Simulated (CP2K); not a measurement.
# MgNH2F (SMILES [NH2][Mg][F]) at GFN2-xTB

Aim: the energy change on altering one bond length of MgNH2F at GFN2-xTB, from 2 runs. 

The results are computed with CP2K 2026.2.

2 further runs of the same task are left out: 1 that didn't finish, 1 set aside as unsound or not needed.

## (1) The molecule

MgNH2F: 5 atoms, total charge 0, spin state singlet. As SMILES, `[NH2][Mg][F]`. The coordinates come from a PBE0-D4/def2-TZVP relaxation.

Bond lengths: N1–Mg2 1.876 Å, Mg2–F3 1.755 Å, N1–H4 1.009 Å, N1–H5 1.009 Å. Angles: N1–Mg2–F3 180.0°, Mg2–N1–H4 126.3°, Mg2–N1–H5 126.3°, H4–N1–H5 107.3°.

## (2) A single-point energy at GFN2-xTB

File molecule.xyz:

```xyz
5

N     -0.550500     0.605900    -0.218900
Mg     0.668100    -0.744500     0.240100
F      1.808300    -2.007900     0.669400
H     -0.549300     1.554100     0.125000
H     -1.326800     0.518800    -0.857000
```

File calc.inp:

```
&GLOBAL
   PROJECT_NAME calc
   RUN_TYPE ENERGY
   PRINT_LEVEL MEDIUM
&END GLOBAL

&FORCE_EVAL
   METHOD Quickstep
   &DFT
      CHARGE 0
      MULTIPLICITY 1
      # Quickstep
      &QS
         METHOD XTB
         EPS_DEFAULT 1.0E-10
         &XTB
            GFN_TYPE TBLITE
            &TBLITE
               METHOD GFN2
            &END TBLITE
            CHECK_ATOMIC_CHARGES F
         &END XTB
      &END QS
      &POISSON
         PERIODIC NONE
         POISSON_SOLVER ANALYTIC
      &END POISSON
      &SCF
         SCF_GUESS ATOMIC
         EPS_SCF 1.0E-06
         MAX_SCF 150
         ADDED_MOS 2
         &DIAGONALIZATION
            ALGORITHM STANDARD
         &END DIAGONALIZATION
         &MIXING
            METHOD DIRECT_P_MIXING
            ALPHA 0.4
         &END MIXING
         &SMEAR ON
            METHOD FERMI_DIRAC
            ELECTRONIC_TEMPERATURE [K] 300
         &END SMEAR
      &END SCF
      &PRINT
         &MOMENTS
            PERIODIC F
            REFERENCE COM
            MAX_MOMENT 1
         &END MOMENTS
         &MO ON
            ENERGIES T
            OCCUPATION_NUMBERS T
            NDIGITS 6
            &EACH
               QS_SCF 0
            &END EACH
            ADD_LAST NUMERIC
         &END MO
         &HIRSHFELD OFF
         &END HIRSHFELD
      &END PRINT
   &END DFT
   &SUBSYS
      &CELL
         ABC [angstrom] 13.1 13.6 11.5
         PERIODIC NONE
      &END CELL
      &TOPOLOGY
         COORD_FILE_NAME molecule.xyz
         COORD_FILE_FORMAT XYZ
         &CENTER_COORDINATES
         &END CENTER_COORDINATES
      &END TOPOLOGY
   &END SUBSYS
&END FORCE_EVAL
```

Launch:

```bash
OMP_NUM_THREADS=1 cp2k.psmp -i calc.inp -o calc.out
```

Output:

```text
CP2K| version string:                                       CP2K version 2026.2
[...]
 GLOBAL| Method name                                                        CP2K
[...]
 GLOBAL| Run type                                                         ENERGY
[...]
                             - Atoms:                                          5
[...]
                             - Spherical basis functions:                     19
[...]
 Number of electrons:                                                         16
[...]
  *** SCF run converged in    25 steps ***
[...]
  Fermi energy:                                                -0.35045949723152
[...]
 TB_DIPOLE| Moment [Debye]         -2.11033352       2.34003535      -0.79629578
 TB_DIPOLE| Derivative [a.u.]       0.00000000       0.00000000       0.00000000
[...]
 ENERGY| Total FORCE_EVAL ( QS ) energy [hartree]             -9.245059740398533
[...]
```

It took 1.2 s on 1 thread of AMD EPYC 7R43 (Zen 3), shared host; peak memory 0.18 GiB.

## (3) The distorted shape at the same level

File molecule.xyz:

```xyz
5

N     -1.234599     1.363917    -0.476472
Mg    -0.015999     0.013517    -0.017472
F      1.808300    -2.007900     0.669400
H     -1.233399     2.312117    -0.132572
H     -2.010899     1.276817    -1.114572
```

Edit calc.inp of step 2 so:

```diff
@@ -1,3 +1,3 @@
 &GLOBAL
-   PROJECT_NAME calc
+   PROJECT calc
    RUN_TYPE ENERGY
@@ -5,5 +5,4 @@
 &END GLOBAL
-
 &FORCE_EVAL
-   METHOD Quickstep
+   METHOD QUICKSTEP
    &DFT
@@ -11,3 +10,2 @@
       MULTIPLICITY 1
-      # Quickstep
       &QS
@@ -65,3 +63,3 @@
       &CELL
-         ABC [angstrom] 13.1 13.6 11.5
+         ABC [angstrom] 13.8 14.3 11.8
          PERIODIC NONE
```

Launch:

```bash
OMP_NUM_THREADS=1 cp2k.psmp -i calc.inp > calc.out 2>&1
```

Output:

```text
CP2K| version string:                                       CP2K version 2026.2
[...]
 GLOBAL| Method name                                                        CP2K
[...]
 GLOBAL| Run type                                                         ENERGY
[...]
                             - Atoms:                                          5
[...]
                             - Spherical basis functions:                     19
[...]
 Number of electrons:                                                         16
[...]
  *** SCF run converged in    65 steps ***
[...]
  Fermi energy:                                                -0.36871646811052
[...]
 TB_DIPOLE| Moment [Debye]         -4.16343094       4.61518482      -1.56954917
 TB_DIPOLE| Derivative [a.u.]       0.00000000       0.00000000       0.00000000
[...]
 ENERGY| Total FORCE_EVAL ( QS ) energy [hartree]             -9.177422554058255
[...]
```

It took 1.4 s on 1 thread of AMD EPYC 7R43 (Zen 3), shared host; peak memory 0.18 GiB.

## (4) Outcome

Level: GFN2-xTB.

| quantity | value |
| --- | --- |
| first shape: total energy | -9.24506 Eh |
| first shape: dipole moment (from atomic charges alone) | 3.25 D |
| first shape: HOMO energy | -10.06 eV |
| first shape: LUMO energy | -9.02 eV |
| first shape: HOMO–LUMO gap | 1.04 eV |
| distorted shape: total energy | -9.17742 Eh |
| distorted shape: dipole moment (from atomic charges alone) | 6.41 D |
| distorted shape: HOMO energy | -10.45 eV |
| distorted shape: LUMO energy | -9.63 eV |
| distorted shape: HOMO–LUMO gap | 0.82 eV |
| energy change with the Mg2–F3 bond stretched from 1.755 to 2.808 Å | 1.841 eV |

In words: With the Mg2–F3 bond stretched from 1.755 to 2.808 Å the energy rises by 1.84 eV (178 kJ/mol). The first shape isn't relaxed at this level, so the change isn't measured from a minimum. The dipole (first shape) comes from point charges on the atoms alone, without atomic dipoles, so it is partial. The dipole (distorted shape) comes from point charges on the atoms alone, without atomic dipoles, so it is partial.
